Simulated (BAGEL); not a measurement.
# C3H3F2 (SMILES C=C[C](F)F) at ROHF/6-31G(d) (density fitting with qzvpp-jkfit, spherical functions)

What is the vertical doublet–quartet gap of C3H3F2 at ROHF/6-31G* (density fitting with qzvpp-jkfit, spherical functions)? 

The results are computed with BAGEL 1.2.2.

21 further runs of the same task are left out: 5 that didn't finish, 16 set aside as unsound or not needed.

## 1. The molecule

C3H3F2: 8 atoms, total charge 0, spin state doublet. As SMILES, `C=C[C](F)F`. The shape is that of a GFN2-xTB optimisation. This is one conformer, not always the lowest.

Bond lengths: C1–C2 1.370 Å, C2–C3 1.369 Å, C3–F4 1.329 Å, C3–F5 1.329 Å, C1–H6 1.073 Å, C1–H7 1.075 Å, C2–H8 1.080 Å. Angles: C1–C2–C3 124.4°, C2–C3–F4 125.4°, C2–C3–F5 124.1°, F4–C3–F5 110.5°, C1–C2–H8 120.5°, C3–C2–H8 115.1°, C2–C1–H6 120.8°, C2–C1–H7 121.1°, H6–C1–H7 118.1°.

## 2. A single-point energy at ROHF/6-31G(d) (density fitting with qzvpp-jkfit, spherical functions)

File calc.json:

```json
{ "bagel" : [

{
  "title" : "molecule",
  "basis" : "6-31gs.json",
  "df_basis" : "qzvpp-jkfit",
  "angstrom" : "true",
  "geometry" : [
    { "atom" : "C", "xyz" : [    0.082710,    0.936920,    0.856750 ] },
    { "atom" : "C", "xyz" : [   -0.184120,   -0.306090,    0.346540 ] },
    { "atom" : "C", "xyz" : [    0.029110,   -0.669280,   -0.956040 ] },
    { "atom" : "F", "xyz" : [    0.518150,    0.121830,   -1.905440 ] },
    { "atom" : "F", "xyz" : [   -0.232480,   -1.876830,   -1.445330 ] },
    { "atom" : "H", "xyz" : [   -0.110070,    1.159850,    1.888550 ] },
    { "atom" : "H", "xyz" : [    0.487090,    1.716220,    0.236660 ] },
    { "atom" : "H", "xyz" : [   -0.590390,   -1.082620,    0.978300 ] }
  ]
},
{ "title" : "rohf", "nopen" : 1 },
{ "title" : "print", "file" : "orbitals.molden", "orbitals" : "true" }

]}
```

The basis set 6-31G* is read from a file made from the Basis Set Exchange's data (not shown).

Started as:

```
BAGEL_NUM_THREADS=1 BAGEL calc.json > calc.out
```

The log of the run:

```text
* using 1 threads per process

  ===============================================================
  ===============================================================

  *** Geometry ***

  { "atom" : "C", "xyz" : [      0.156299,      1.770522,      1.619023 ] },
  { "atom" : "C", "xyz" : [     -0.347936,     -0.578426,      0.654866 ] },
  { "atom" : "C", "xyz" : [      0.055010,     -1.264756,     -1.806654 ] },
  { "atom" : "F", "xyz" : [      0.979162,      0.230225,     -3.600760 ] },
  { "atom" : "F", "xyz" : [     -0.439324,     -3.546695,     -2.731278 ] },
  { "atom" : "H", "xyz" : [     -0.208002,      2.191799,      3.568842 ] },
  { "atom" : "H", "xyz" : [      0.920467,      3.243186,      0.447223 ] },
  { "atom" : "H", "xyz" : [     -1.115675,     -2.045855,      1.848719 ] },

  Number of auxiliary basis functions:      433

  Since a DF basis is specified, we compute 2- and 3-index integrals:
    o Being stored without compression. Storage requirement is 0.020 GB

  Number of basis functions:       76
  Number of electrons      :       39

    * METHOD: MOLECULE                             0.18

  *** Open-shell HF ***

  === Nuclear Repulsion ===
   166.0042105140

      * DIIS with orbital gradients will be used.

  === ROHF iteration (6-31gs.json) ===
      0       -313.93880091          0.04401571           0.08
      1       -314.06880435          0.02963221           0.08
      2       -314.11031803          0.01883924           0.08
      3       -314.14105771          0.00150018           0.08
      4       -314.14135391          0.00050789           0.08
      5       -314.14144629          0.00027779           0.08
      6       -314.14151442          0.00022463           0.08
      7       -314.14158204          0.00021110           0.08
      8       -314.14164333          0.00019376           0.08
      9       -314.14158544          0.00012354           0.08
     10       -314.14164757          0.00004867           0.08
     11       -314.14215205          0.00003106           0.08
     12       -314.14199848          0.00001175           0.08
     13       -314.14202199          0.00000540           0.08
     14       -314.14205044          0.00000170           0.08
     15       -314.14204200          0.00000070           0.08
     16       -314.14204375          0.00000023           0.08
     17       -314.14204327          0.00000006           0.08
     18       -314.14204333          0.00000003           0.08
     19       -314.14204336          0.00000002           0.08
     20       -314.14204337          0.00000002           0.08
     21       -314.14204337          0.00000001           0.08
    * SCF iteration converged.

    * S^2 (ROHF) is 0.7500

    * Permanent dipole moment:
           (    0.091258,    -0.165489,    -0.569164) a.u.

    * METHOD: ROHF                                 1.91

    * METHOD: PRINT                                0.02

  ===============================================================
```

It took 2.2 s on 1 thread of Arm Neoverse V1, shared host; peak memory 0.095 GiB.

## 3. The quartet at the same level

File input.json:

```json
{ "bagel" : [

{
  "title" : "molecule",
  "basis" : "6-31gs.json",
  "df_basis" : "qzvpp-jkfit",
  "angstrom" : true,
  "geometry" : [
    { "atom" : "C", "xyz" : [    0.082710,    0.936920,    0.856750 ] },
    { "atom" : "C", "xyz" : [   -0.184120,   -0.306090,    0.346540 ] },
    { "atom" : "C", "xyz" : [    0.029110,   -0.669280,   -0.956040 ] },
    { "atom" : "F", "xyz" : [    0.518150,    0.121830,   -1.905440 ] },
    { "atom" : "F", "xyz" : [   -0.232480,   -1.876830,   -1.445330 ] },
    { "atom" : "H", "xyz" : [   -0.110070,    1.159850,    1.888550 ] },
    { "atom" : "H", "xyz" : [    0.487090,    1.716220,    0.236660 ] },
    { "atom" : "H", "xyz" : [   -0.590390,   -1.082620,    0.978300 ] }
  ]
},
{
  "title" : "rohf",
  "nopen" : 3
},
{
  "title" : "print",
  "file" : "orbitals.molden",
  "orbitals" : true
}

]}
```

The basis set 6-31G* is read from a file made from the Basis Set Exchange's data (not shown).

Started as:

```
BAGEL_NUM_THREADS=1 BAGEL input.json > input.out
```

The log of the run:

```text
* using 1 threads per process

  ===============================================================
  ===============================================================

  *** Geometry ***

  { "atom" : "C", "xyz" : [      0.156299,      1.770522,      1.619023 ] },
  { "atom" : "C", "xyz" : [     -0.347936,     -0.578426,      0.654866 ] },
  { "atom" : "C", "xyz" : [      0.055010,     -1.264756,     -1.806654 ] },
  { "atom" : "F", "xyz" : [      0.979162,      0.230225,     -3.600760 ] },
  { "atom" : "F", "xyz" : [     -0.439324,     -3.546695,     -2.731278 ] },
  { "atom" : "H", "xyz" : [     -0.208002,      2.191799,      3.568842 ] },
  { "atom" : "H", "xyz" : [      0.920467,      3.243186,      0.447223 ] },
  { "atom" : "H", "xyz" : [     -1.115675,     -2.045855,      1.848719 ] },

  Number of auxiliary basis functions:      433

  Since a DF basis is specified, we compute 2- and 3-index integrals:
    o Being stored without compression. Storage requirement is 0.020 GB

  Number of basis functions:       76
  Number of electrons      :       39

    * METHOD: MOLECULE                             0.18

  *** Open-shell HF ***

  === Nuclear Repulsion ===
   166.0042105140

      * DIIS with orbital gradients will be used.

  === ROHF iteration (6-31gs.json) ===
      0       -313.78978601          0.03804596           0.08
      1       -313.90571256          0.02296355           0.09
      2       -313.93543796          0.01372618           0.08
      3       -313.95330701          0.00105460           0.08
      4       -313.95347504          0.00025624           0.08
      5       -313.95355561          0.00010676           0.08
      6       -313.95356496          0.00002197           0.08
      7       -313.95357505          0.00001271           0.08
      8       -313.95357576          0.00000891           0.08
      9       -313.95357596          0.00000557           0.08
     10       -313.95357601          0.00000192           0.08
     11       -313.95357605          0.00000073           0.08
     12       -313.95357601          0.00000028           0.08
     13       -313.95357600          0.00000012           0.08
     14       -313.95357600          0.00000004           0.08
     15       -313.95357600          0.00000003           0.08
     16       -313.95357600          0.00000002           0.08
     17       -313.95357600          0.00000001           0.09
     18       -313.95357600          0.00000001           0.08
    * SCF iteration converged.

    * S^2 (ROHF) is 3.7500

    * Permanent dipole moment:
           (    0.133368,    -0.241197,    -0.824735) a.u.

    * METHOD: ROHF                                 1.70

    * METHOD: PRINT                                0.02

  ===============================================================
```

It took 2 s on 1 thread of Arm Neoverse V1, shared host; peak memory 0.096 GiB.

## 4. What came out

Level: ROHF/6-31G* (density fitting with qzvpp-jkfit, spherical functions).

| quantity | value |
| --- | --- |
| doublet: total energy | -314.14204 Eh |
| doublet: dipole moment | 1.52 D |
| doublet: ⟨S²⟩ | 0.750 |
| quartet: total energy | -313.95358 Eh |
| quartet: dipole moment | 2.21 D |
| quartet: ⟨S²⟩ | 3.750 |
| vertical energy of the quartet above the doublet | 5.128 eV |

**Reading.** At this shape the quartet lies 5.13 eV (495 kJ/mol) above the doublet.
